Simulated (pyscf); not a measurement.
CH₄ (SMILES C) + H₂N–GaH₂ (SMILES [NH2][GaH2]) → H₃C–GaH₂ (SMILES [CH3][GaH2]) + NH₃ (SMILES N), a four-centre exchange (singlet surface; C–H, Ga–N broken, C–Ga, H–N formed). Structures and frequencies: ωB97X-D3(BJ)/def2-SVP in PySCF. Correlated levels are frozen-core, on RHF or UHF. ΔMP2 is the change of the MP2 total energy from the triple- to the quadruple-zeta basis. Energies in kcal/mol from the separated reactants.

Small-basis levels: PySCF, no dispersion term, spherical d functions. 

Question: Quick HF/3-21G single points give ΔE‡ = 43.5 kcal/mol and ΔE = +31.6 kcal/mol. What does CCSD(T)/def2-TZVPP + ΔMP2(QZVPP) give, and how far is the quick result from it?

Answer: CCSD(T)/def2-TZVPP + ΔMP2(QZVPP) gives ΔE‡ = 34.0 kcal/mol and ΔE = +17.1 kcal/mol. HF/3-21G lies 9.5 kcal/mol over it in the barrier and 14.6 kcal/mol over it in the reaction energy, so on this step it does not hold to within 3.0 kcal/mol. CCSD(T)/def2-TZVPP + ΔMP2(QZVPP) has limits of its own. On the product side the descent ends in an adduct with a Ga–N contact, 23.2 kcal/mol under the separated species and 39.0 kcal/mol under the saddle at ωB97X-D3(BJ)/def2-TZVP. What is counted as broken (Ga–N) persists as a longer contact in the product adduct; parting that adduct is a step of its own. One saddle was located; it need not be the lowest between these sides. The CCSD(T) − MP2 part came from the unnamed code, without density fitting, on the same reference. The frozen core leaves the outer d or s,p core shells of the metals and heavy elements correlated in the MP2 and CC values, and def2-TZVPP describes them poorly, which can shift differences by a few kcal/mol. In the def2 sets elements up to Kr have no core potential.
